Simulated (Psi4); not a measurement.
# C2HO (ethynyloxy radical) at UB3LYP/def2-SVPD (sweep point 2)

Aim: the vertical electron affinity of C2HO (ethynyloxy radical) at UB3LYP/def2-SVPD (sweep point 2), from 2 runs. 

The calculation is run with Psi4 1.11.

## Step 1: The molecule

C2HO has 4 atoms, charge 0, and is taken as a doublet. As SMILES, `C#C[O]`. Geometry: relaxed at PBE0-D4/def2-TZVP.

Bond lengths: C1–C2 1.288 Å, C2–O3 1.167 Å, C1–H4 1.072 Å. Angles: C1–C2–O3 170.9°, C2–C1–H4 137.7°.

## Step 2: The energy at UB3LYP/def2-SVPD (sweep point 2)

c2ho.in reads:

```
memory 1600 mb

molecule {
  0 2
  C     -0.562500     0.217400    -0.417800
  C      0.342300    -0.396600     0.262400
  O      1.068800    -1.106500     0.836800
  H     -0.793100     1.225500    -0.701600
  symmetry c1
}

set basis def2-SVPD
set reference uks
set puream true
set scf_type pk
set dft_radial_points 99
set dft_spherical_points 590
set maxiter 150

E, wfn = energy('b3lyp', return_wfn=True)
```

The run is started by

```sh
psi4 -n 1 c2ho.in c2ho.out
```

c2ho.out, cut to the lines that bear on the results:

```text
[...]
  Running in c1 symmetry.
[...]
  Nuclear repulsion =   52.604309608544852
[...]
  Multiplicity = 2
[...]
  Nalpha       = 11
  Nbeta        = 10
[...]
    Number of basis functions: 71
[...]
   @UKS iter   1:  -151.70379803171355   -3.56875e-01   6.95721e-03 DIIS/ADIIS
[...]
   @UKS iter  10:  -151.82194807680730   -3.17431e-08   4.08532e-07 DIIS
[...]
   @S^2 Observed:                7.576011882E-01
[...]
    Orbital Energies [Eh]
    ---------------------
    Alpha Occupied:
       1A    -19.228383     2A    -10.320702     3A    -10.244199
       4A     -1.129917     5A     -0.796345     6A     -0.558365
       7A     -0.522490     8A     -0.492253     9A     -0.468564
      10A     -0.303977    11A     -0.283971
    Alpha Virtual:
      12A     -0.007298    13A      0.017637    14A      0.022292
      15A      0.065403    16A      0.095989    17A      0.098933
      18A      0.111917    19A      0.156646    20A      0.166427
      21A      0.180936    22A      0.211568    23A      0.223841
      24A      0.272122    25A      0.289971    26A      0.317824
[...]
  @UKS Final Energy:  -151.82194807680730
   => Energetics <=
    Nuclear Repulsion Energy =             52.6043096085448525
    One-Electron Energy =                -309.1639157802552518
    Two-Electron Energy =                 120.6411333742420879
    DFT Exchange-Correlation Energy =     -15.9034752793389931
    Empirical Dispersion Energy =           0.0000000000000000
    VV10 Nonlocal Energy =                  0.0000000000000000
    Total Energy =                       -151.8219480768073311
[...]
 Multipole Moments:
 ------------------------------------------------------------------------------------
     Multipole            Electronic (a.u.)      Nuclear  (a.u.)        Total (a.u.)
 ------------------------------------------------------------------------------------
 L = 1.  Multiply by 2.5417464519 to convert [e a0] to [Debye]
 Dipole X            :          0.9151758           -1.0521430           -0.1369673
 Dipole Y            :         -0.9369556            1.5713089            0.6343532
 Dipole Z            :          0.7289530           -0.9021909           -0.1732379
 Magnitude           :                                                    0.6716960
[...]
```

Run time: 9 s. Hardware: 1 thread of Intel Xeon Platinum 8488C (Sapphire Rapids), shared host; peak memory 0.7 GiB.

## Step 3: The singlet anion, same level

c2ho.inp reads:

```
memory 1600 mb

molecule {
  -1 1
  C     -0.562500     0.217400    -0.417800
  C      0.342300    -0.396600     0.262400
  O      1.068800    -1.106500     0.836800
  H     -0.793100     1.225500    -0.701600
  units angstrom
  symmetry c1
}

set {
  basis def2-SVPD
  reference rks
  puream true
  scf_type pk
  dft_radial_points 99
  dft_spherical_points 590
}

energy_value, wavefunction = energy('b3lyp', return_wfn=True)
print_variables()
```

The run is started by

```sh
psi4 -i c2ho.inp -o c2ho.out -n 1
```

c2ho.out, cut to the lines that bear on the results:

```text
[...]
  Running in c1 symmetry.
[...]
  Nuclear repulsion =   52.604309608544852
[...]
  Multiplicity = 1
[...]
  Nalpha       = 11
  Nbeta        = 11
[...]
    Number of basis functions: 71
[...]
   @RKS iter   1:  -151.58045755694596   -2.33535e-01   1.07483e-02 DIIS/ADIIS
[...]
   @RKS iter   9:  -151.89790082303293   -2.15371e-08   3.27368e-07 DIIS
[...]
    Orbital Energies [Eh]
    ---------------------
    Doubly Occupied:
       1A    -18.917127     2A    -10.019515     3A     -9.914652
       4A     -0.833723     5A     -0.469939     6A     -0.270782
       7A     -0.233524     8A     -0.189421     9A     -0.185451
      10A      0.010281    11A      0.021859
[...]
  @RKS Final Energy:  -151.89790082303293
   => Energetics <=
    Nuclear Repulsion Energy =             52.6043096085448525
    One-Electron Energy =                -315.3974786785749984
    Two-Electron Energy =                 127.0341206330925274
    DFT Exchange-Correlation Energy =     -16.1388523860953015
    Empirical Dispersion Energy =           0.0000000000000000
    VV10 Nonlocal Energy =                  0.0000000000000000
    Total Energy =                       -151.8979008230329271
[...]
 Multipole Moments:
 ------------------------------------------------------------------------------------
     Multipole            Electronic (a.u.)      Nuclear  (a.u.)        Total (a.u.)
 ------------------------------------------------------------------------------------
 L = 1.  Multiply by 2.5417464519 to convert [e a0] to [Debye]
 Dipole X            :          1.6203161           -1.0521430            0.5681730
 Dipole Y            :         -1.5365070            1.5713089            0.0348018
 Dipole Z            :          1.2748369           -0.9021909            0.3726460
 Magnitude           :                                                    0.6803652
[...]
```

It took 5.7 s on 1 thread of Intel Xeon Platinum 8488C (Sapphire Rapids), shared host; peak memory 0.7 GiB.

## Step 4: Results

Level: UB3LYP/def2-SVPD (sweep point 2).

| quantity | value |
| --- | --- |
| doublet C2HO: total energy | -151.82195 Eh |
| doublet C2HO: dipole moment | 1.71 D |
| doublet C2HO: HOMO energy (highest over α and β) | -7.34 eV |
| doublet C2HO: LUMO energy (lowest over α and β) | -4.79 eV |
| doublet C2HO: ⟨S²⟩ | 0.758 |
| singlet anion: total energy | -151.89790 Eh |
| singlet anion: HOMO energy | 0.59 eV |
| singlet anion: LUMO energy | 5.41 eV |
| singlet anion: HOMO–LUMO gap (to an unbound level, set by the basis) | 4.81 eV |
| vertical electron affinity (to the singlet anion) | 2.067 eV |

At fixed nuclei the extra electron is bound by 2.07 eV (48 kcal/mol). The HOMO (singlet anion) lies at positive energy, 0.59 eV; only total energies tell whether the electron is bound.
